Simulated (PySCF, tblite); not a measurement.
# N₂H₄: changes of charge

Wanted: changes of charge for N₂H₄ (`NN`).

Programs: tblite 0.8.0 and PySCF 2.14.0, with routines of our own; each step states its level. All values are computed. Atoms count from 0.

## Step 1: The system as given

6 atoms, charge 0, multiplicity 1; geometry from: start built from the parent or by distance geometry.

## Step 2: Geometry optimisation with GFN2-xTB

The job: settings as JSON, then the geometry in Å.

```
{"job": {"kind": "relax", "xc": "GFN2-xTB", "basis": "xTB"}, "charge": 0, "multiplicity": 1}
N     -0.681500    -0.097600     0.322600
N      0.674800     0.068300     0.303300
H     -1.092300     0.796300    -0.025600
H     -1.014900    -0.847700    -0.315000
H      1.169900    -0.786200    -0.033800
H      0.950300     0.870800    -0.294700
```

The run is started by

```
$ OMP_NUM_THREADS=1 python redox_run.py task.json out
```

One launch serves the whole session: the jobs run in the order shown.

What it wrote:

```text
step      E/eV     max force
  0    -212.33731    3.496
  1    -212.48056    0.725
  2    -212.49207    0.383
  3    -212.50122    0.318
  4    -212.51170    0.400
  5    -212.51894    0.329
  6    -212.52406    0.255
  7    -212.52988    0.299
  8    -212.54152    0.445
  9    -212.55874    0.608
 10    -212.57179    0.521
 11    -212.59693    0.485
 12    -212.61648    0.551
 13    -212.63978    0.858
 14    -212.65812    0.690
 15    -212.67731    0.561
 16    -212.69779    0.553
 17    -212.70980    0.378
 18    -212.71697    0.233
 19    -212.71866    0.229
 20    -212.71977    0.165
 21    -212.72075    0.085
 22    -212.72146    0.065
 23    -212.72178    0.054
 24    -212.72204    0.056
 25    -212.72226    0.045
 26    -212.72235    0.018
 27    -212.72237    0.010
 28    -212.72238    0.007
```

The steps of the relaxation:

| step | energy from step 0 (eV) | largest force (eV/Å) |
| --- | --- | --- |
| 0 | 0.0000 | 3.4955 |
| 1 | -0.1432 | 0.7250 |
| 2 | -0.1548 | 0.3830 |
| 3 | -0.1639 | 0.3178 |
| 4 | -0.1744 | 0.3997 |
| 5 | -0.1816 | 0.3287 |
| 6 | -0.1867 | 0.2545 |
| 7 | -0.1926 | 0.2988 |
| 8 | -0.2042 | 0.4448 |
| 9 | -0.2214 | 0.6081 |
| 10 | -0.2345 | 0.5212 |
| 11 | -0.2596 | 0.4851 |
| 12 | -0.2792 | 0.5512 |
| 13 | -0.3025 | 0.8577 |
| 14 | -0.3208 | 0.6902 |
| 15 | -0.3400 | 0.5614 |
| 16 | -0.3605 | 0.5527 |
| 17 | -0.3725 | 0.3782 |
| 18 | -0.3797 | 0.2330 |
| 19 | -0.3813 | 0.2286 |
| 20 | -0.3825 | 0.1655 |
| 21 | -0.3834 | 0.0847 |
| 22 | -0.3842 | 0.0652 |
| 23 | -0.3845 | 0.0543 |
| 24 | -0.3847 | 0.0565 |
| 25 | -0.3850 | 0.0453 |
| 26 | -0.3850 | 0.0183 |
| 27 | -0.3851 | 0.0097 |
| 28 | -0.3851 | 0.0066 |

Distances of close pairs at the start and the end, largest changes first:

| bond | before (Å) | after (Å) | change (Å) |
| --- | --- | --- | --- |
| N0–N1 | 1.367 | 1.425 | +0.059 |
| N1–H4 | 1.044 | 1.016 | -0.028 |
| N0–H2 | 1.044 | 1.016 | -0.028 |
| N0–H3 | 1.039 | 1.022 | -0.018 |
| N1–H5 | 1.038 | 1.022 | -0.016 |

The next job starts from the end point, and lists it.

## Step 3: Infrared spectrum with GFN2-xTB

The job: settings as JSON, then the geometry in Å.

```
{"job": {"kind": "ir", "xc": "GFN2-xTB", "basis": "xTB"}, "charge": 0, "multiplicity": 1}
N     -0.691215    -0.183292     0.219755
N      0.688077     0.175741     0.241768
H     -1.232672     0.656477     0.403105
H     -0.989831    -0.565888    -0.679376
H      1.224808    -0.670721     0.407006
H      1.007078     0.591663    -0.635407
```

What it wrote:

```text
mode    cm-1     km/mol
  1     356.0     45.78
  2     911.5    104.80
  3     994.6    136.18
  4    1144.7      2.36
  5    1205.7     19.43
  6    1263.0     13.76
  7    1551.7     14.36
  8    1571.0     18.22
  9    3253.2     64.87
 10    3268.9     14.95
 11    3375.1      4.92
 12    3382.5      9.54
ZPE 133.252  H(298)-E 144.485  G(298)-E 75.436 kJ/mol  S 231.59 J/(mol K)
```

Which atoms move in the most intense modes:

| cm⁻¹ | km/mol | atoms |
| --- | --- | --- |
| 356 | 45.8 | H4 26 %, H2 26 %, H3 22 %, H5 22 % |
| 912 | 104.8 | N1 21 %, N0 21 %, H5 20 %, H3 19 % |
| 995 | 136.2 | H2 35 %, H4 35 % |
| 1206 | 19.4 | H3 25 %, H5 24 %, H2 15 %, H4 15 % |
| 1552 | 14.4 | H5 29 %, H3 27 %, H4 19 %, H2 17 % |
| 1571 | 18.2 | H2 30 %, H4 28 %, H3 19 %, H5 18 % |
| 3253 | 64.9 | H5 51 %, H3 43 % |
| 3269 | 14.9 | H3 50 %, H5 42 % |

## Step 4: Optimising the geometry at PBE0-D3(BJ)/def2-SVP

The job, as its differences from that of step 3:

```diff
@@ -1,2 +1,2 @@
-{"job": {"kind": "ir", "xc": "GFN2-xTB", "basis": "xTB"}, "charge": 0, "multiplicity": 1}
+{"job": {"xc": "PBE0", "basis": "def2-SVP", "d3": "d3bj", "grid": 1, "kind": "geom"}, "charge": 0, "multiplicity": 1}
 N     -0.691215    -0.183292     0.219755
```

What it wrote:

```text
step   0  E = -111.65064568  max force = 0.014042
step   1  E = -111.64862004  max force = 0.022534
step   2  E = -111.65018238  max force = 0.010280
step   3  E = -111.65100629  max force = 0.004075
step   4  E = -111.65116637  max force = 0.001577
step   5  E = -111.65122208  max force = 0.001284
step   6  E = -111.65123724  max force = 0.000598
step   7  E = -111.65124050  max force = 0.000201
optimisation converged
```

It took 3.6 s on 1 thread of Arm Neoverse V1, shared host.

Along the way: (the energy doesn't fall at every step)

| step | energy from step 0 (eV) | largest force component (eV/Å) |
| --- | --- | --- |
| 0 | 0.0000 | 0.7221 |
| 1 | 0.0551 | 1.1587 |
| 2 | 0.0126 | 0.5286 |
| 3 | -0.0098 | 0.2095 |
| 4 | -0.0142 | 0.0811 |
| 5 | -0.0157 | 0.0660 |
| 6 | -0.0161 | 0.0308 |
| 7 | -0.0162 | 0.0103 |

Close pairs (by a distance rule), those that changed most:

| bond | before (Å) | after (Å) | change (Å) |
| --- | --- | --- | --- |
| N0–N1 | 1.425 | 1.402 | -0.023 |
| N1–H4 | 1.016 | 1.017 | +0.001 |
| N0–H2 | 1.016 | 1.017 | +0.001 |
| N1–H5 | 1.022 | 1.021 | -0.001 |
| N0–H3 | 1.022 | 1.021 | -0.001 |

The end geometry stands in the next job.

| at the end point | value |
| --- | --- |
| point group (found at 0.08 Å tolerance) | C2 |
| rotational constants (GHz, main isotopes) | 146.1, 24.996, 24.950 |
| dipole moment (D) | 2.02 |

## Step 5: Harmonic vibrations (N₂H₄): PBE0-D3(BJ)/def2-SVP

The job: settings as JSON, then the geometry in Å.

```
{"job": {"xc": "PBE0", "basis": "def2-SVP", "d3": "d3bj", "grid": 2, "kind": "hessian"}, "charge": 0, "multiplicity": 1}
N      0.541370    -0.427655     0.247175
N     -0.539531     0.462981     0.177760
H      0.203706    -1.334289     0.560684
H      1.010997    -0.568330    -0.648480
H     -0.202234     1.407059     0.348773
H     -1.008263     0.464329    -0.729341
```

What it wrote:

```text
coarse grid: 4608 points
cycle   1  E = -111.6223302730  dE =  8.033e-02  |g| = 3.181e-01  |ddm| = 2.219e+00
cycle   2  E = -111.6225420141  dE = -2.117e-04  |g| = 3.263e-01  |ddm| = 5.315e-01
cycle   3  E = -111.6455902590  dE = -2.305e-02  |g| = 3.892e-02  |ddm| = 2.720e-01
cycle   4  E = -111.6458917216  dE = -3.015e-04  |g| = 3.499e-03  |ddm| = 3.340e-02
cycle   5  E = -111.6458943985  dE = -2.677e-06  |g| = 5.156e-04  |ddm| = 3.832e-03
final grid: 43472 points
cycle   6  E = -111.6512414216  dE = -8.079e-06  |g| = 6.303e-03  |ddm| = 1.125e-02
cycle   7  E = -111.6512377553  dE =  3.666e-06  |g| = 7.575e-03  |ddm| = 1.065e-02
cycle   8  E = -111.6512502278  dE = -1.247e-05  |g| = 1.608e-04  |ddm| = 5.775e-03
cycle   9  E = -111.6512502328  dE = -5.039e-09  |g| = 1.938e-05  |ddm| = 1.555e-04
cycle  10  E = -111.6512502329  dE = -1.194e-10  |g| = 6.222e-06  |ddm| = 3.626e-05
cycle  11  E = -111.6512502329  dE = -7.134e-12  |g| = 2.298e-06  |ddm| = 5.605e-06
converged SCF energy = -111.6512502329

mode    cm-1
  1     484.7
  2     785.8
  3     943.7
  4    1178.7
  5    1305.4
  6    1336.2
  7    1668.8
  8    1681.6
  9    3482.5
 10    3489.3
 11    3595.6
 12    3600.9
ZPE 140.880  H(298)-E 151.866  G(298)-E 83.352 kJ/mol  S 229.80 J/(mol K)
```

It took 8.3 s on 1 thread of Arm Neoverse V1, shared host; peak memory 0.63 GiB.

Zero-point energy 140.88 kJ/mol (xTB gave 133.25).

## Step 6: Single point (N2H4): wB97X-D3(BJ)/ma-def2-TZVP

Geometry: PBE0-D3(BJ)/def2-SVP.

The job: settings as JSON, then the geometry in Å.

```
{"job": {"kind": "sp", "xc": "wB97X", "basis": "ma-def2-TZVP", "d3": "d3bj", "grid": 2}, "charge": 0, "multiplicity": 1}
N      0.541370    -0.427655     0.247175
N     -0.539531     0.462981     0.177760
H      0.203706    -1.334289     0.560684
H      1.010997    -0.568330    -0.648480
H     -0.202234     1.407059     0.348773
H     -1.008263     0.464329    -0.729341
```

What it wrote:

```text
coarse grid: 4608 points
cycle   1  E = -111.9428612845  dE =  5.242e-02  |g| = 2.863e-01  |ddm| = 1.592e+00
cycle   2  E = -111.9586045884  dE = -1.574e-02  |g| = 1.637e-01  |ddm| = 7.518e-01
cycle   3  E = -111.9633179877  dE = -4.713e-03  |g| = 4.072e-02  |ddm| = 1.845e-01
cycle   4  E = -111.9636765057  dE = -3.585e-04  |g| = 8.822e-03  |ddm| = 4.938e-02
cycle   5  E = -111.9637065025  dE = -3.000e-05  |g| = 1.533e-03  |ddm| = 1.757e-02
cycle   6  E = -111.9637084958  dE = -1.993e-06  |g| = 3.858e-04  |ddm| = 4.649e-03
final grid: 43472 points
cycle   7  E = -111.9540128770  dE = -2.025e-05  |g| = 2.443e-03  |ddm| = 1.459e-02
cycle   8  E = -111.9540135645  dE = -6.875e-07  |g| = 2.002e-03  |ddm| = 3.628e-03
cycle   9  E = -111.9540143300  dE = -7.655e-07  |g| = 2.027e-04  |ddm| = 1.588e-03
cycle  10  E = -111.9540143577  dE = -2.772e-08  |g| = 5.638e-05  |ddm| = 4.478e-04
cycle  11  E = -111.9540143607  dE = -2.954e-09  |g| = 1.633e-05  |ddm| = 1.693e-04
converged SCF energy = -111.9540143607
```

Wall time 1.9 s (1 thread of Arm Neoverse V1, shared host).

Orbitals, density, ELF and potential are computed afterwards from the orbital file.

Frontier orbitals at wB97X/ma-def2-TZVP, with the share of their density that lies nearest to each atom:

| orbital | energy (eV) | lies on |
| --- | --- | --- |
| HOMO | -9.82 | N0, N1 about 37 % each; H2, H4 about 8 % each |
| LUMO | 1.57 | H3, H5 about 29 % each; H2, H4 about 17 % each |

ELF in a plane through or near 2 of the atoms.

Ten even steps from ' ' (0.00) to '@' (1.00):
```
                                                        
                                                        
                                                        
                                ......                  
                              ::====--::                
            ..--==--::      ..++####**==::              
          ..==##%%##++::  ..--##@@%%%%**--..            
          --##%%@@@@%%==..--++%%@@@@%%**--..            
          --##@@@@@@@@##--++**%%##%%##++::              
          ::**%%@@@@@@##==++**++==****==..              
            --++##%%##**======**##%%##++::              
              ::--++++++--::--**@@@@@@##==              
                ..::--::..  ..**@@@@@@@@**::            
                ..::::..      ++@@@@@@@@##::            
                  ....        --##@@@@%%++..            
                                ::==--::                
                                                        
                                                        
                                                        
                                                        
```
The map spans 7.7 Å across and 6.6 Å up, centred on the molecule. Atoms in the plane (x, y in Å): H2 (-1.3, 0.5), H5 (1.0, -0.7).

On the surface of density 0.002 e/bohr³ the electrostatic potential runs from -1.70 V near N0 to 1.55 V near H3.

## Step 7: Single point (N2H4+ (doublet)): wB97X-D3(BJ)/ma-def2-TZVP

Geometry: PBE0-D3(BJ)/def2-SVP, that of another charge or spin state.

The job: settings as JSON, then the geometry in Å.

```
{"job": {"kind": "sp", "xc": "wB97X", "basis": "ma-def2-TZVP", "d3": "d3bj", "grid": 2}, "charge": 1, "multiplicity": 2}
N      0.541370    -0.427655     0.247175
N     -0.539531     0.462981     0.177760
H      0.203706    -1.334289     0.560684
H      1.010997    -0.568330    -0.648480
H     -0.202234     1.407059     0.348773
H     -1.008263     0.464329    -0.729341
```

What it wrote:

```text
final grid: 43472 points
cycle   1  E = -111.5825696136  dE = -2.369e-09  |g| = 2.326e-05  |ddm| = 5.376e-05
converged SCF energy = -111.5825696136
```

Wall time 4.7 s (1 thread of Arm Neoverse V1, shared host).

## Step 8: Relaxing the molecule with GFN2-xTB

This step treats N2H4+ (doublet), labelled `N[NH2+]` (the label fixes atoms and charge, not where charge and spin sit).

The job: settings as JSON, then the geometry in Å.

```
{"job": {"kind": "relax", "xc": "GFN2-xTB", "basis": "xTB"}, "charge": 1, "multiplicity": 2}
N      0.557600    -0.433800     0.241900
N     -0.550300     0.471600     0.154700
H      0.221200    -1.341900     0.563900
H      1.008500    -0.553700    -0.669100
H     -0.205500     1.403200     0.360100
H     -1.019300     0.462600    -0.738100
```

What it wrote:

```text
step      E/eV     max force
  0    -198.20870    3.314
  1    -198.39958    1.170
  2    -198.45036    0.927
  3    -198.56528    0.903
  4    -198.76790    1.378
  5    -198.83712    1.942
  6    -198.95593    1.073
  7    -199.13822    1.551
  8    -199.47762    1.188
  9    -199.61456    1.461
 10    -199.64382    1.170
 11    -199.66799    0.836
 12    -199.68053    0.453
 13    -199.70585    0.590
 14    -199.73699    1.010
 15    -199.75655    0.731
 16    -199.76946    0.358
 17    -199.77728    0.279
 18    -199.78293    0.302
 19    -199.78453    0.126
 20    -199.78474    0.027
 21    -199.78479    0.036
 22    -199.78482    0.025
 23    -199.78484    0.012
 24    -199.78484    0.007
```

The steps of the relaxation:

| step | energy from step 0 (eV) | largest force (eV/Å) |
| --- | --- | --- |
| 0 | 0.0000 | 3.3139 |
| 1 | -0.1909 | 1.1703 |
| 2 | -0.2417 | 0.9267 |
| 3 | -0.3566 | 0.9034 |
| 4 | -0.5592 | 1.3784 |
| 5 | -0.6284 | 1.9424 |
| 6 | -0.7472 | 1.0733 |
| 7 | -0.9295 | 1.5509 |
| 8 | -1.2689 | 1.1878 |
| 9 | -1.4059 | 1.4614 |
| 10 | -1.4351 | 1.1699 |
| 11 | -1.4593 | 0.8362 |
| 12 | -1.4718 | 0.4533 |
| 13 | -1.4972 | 0.5896 |
| 14 | -1.5283 | 1.0096 |
| 15 | -1.5479 | 0.7311 |
| 16 | -1.5608 | 0.3581 |
| 17 | -1.5686 | 0.2789 |
| 18 | -1.5742 | 0.3021 |
| 19 | -1.5758 | 0.1265 |
| 20 | -1.5760 | 0.0268 |
| 21 | -1.5761 | 0.0356 |
| 22 | -1.5761 | 0.0250 |
| 23 | -1.5761 | 0.0116 |
| 24 | -1.5761 | 0.0069 |

Distances of close pairs at the start and the end, largest changes first:

| bond | before (Å) | after (Å) | change (Å) |
| --- | --- | --- | --- |
| N0–N1 | 1.433 | 1.316 | -0.118 |
| N0–H3 | 1.024 | 1.016 | -0.008 |
| N1–H5 | 1.009 | 1.016 | +0.007 |
| N0–H2 | 1.021 | 1.015 | -0.005 |
| N1–H4 | 1.014 | 1.015 | +0.001 |

The final coordinates are the input of the step that follows.

## Step 9: Infrared spectrum with GFN2-xTB

The job: settings as JSON, then the geometry in Å.

```
{"job": {"kind": "ir", "xc": "GFN2-xTB", "basis": "xTB"}, "charge": 1, "multiplicity": 2}
N      0.383610    -0.533024     0.024370
N     -0.379618     0.535719    -0.053046
H      0.727617    -0.841071     0.928749
H      0.715703    -0.976567    -0.826645
H     -0.713106     0.978273     0.797840
H     -0.721916     0.844745    -0.957846
```

What it wrote:

```text
mode    cm-1     km/mol
  1     162.8      0.00
  2     490.5    641.04
  3     494.4      4.79
  4     914.8     45.99
  5    1185.0      0.00
  6    1334.6    141.92
  7    1362.2      0.00
  8    1489.3      0.00
  9    3334.7    185.53
 10    3347.4      0.03
 11    3378.2      0.03
 12    3404.8    287.63
ZPE 125.002  H(298)-E 137.998  G(298)-E 64.363 kJ/mol  S 246.97 J/(mol K)
```

Which atoms move in the most intense modes:

| cm⁻¹ | km/mol | atoms |
| --- | --- | --- |
| 490 | 641.0 | H3 25 %, H4 25 %, H2 19 %, H5 19 % |
| 494 | 4.8 | H5 28 %, H2 28 %, H3 22 %, H4 22 % |
| 915 | 46.0 | H4 24 %, H2 24 %, H3 24 %, H5 24 % |
| 1335 | 141.9 | H5 23 %, H3 23 %, H4 23 %, H2 23 % |
| 3335 | 185.5 | H5 25 %, H3 24 %, H4 24 %, H2 23 % |
| 3405 | 287.6 | H4 23 %, H2 23 %, H3 22 %, H5 22 % |

[end of part 1 of 3]
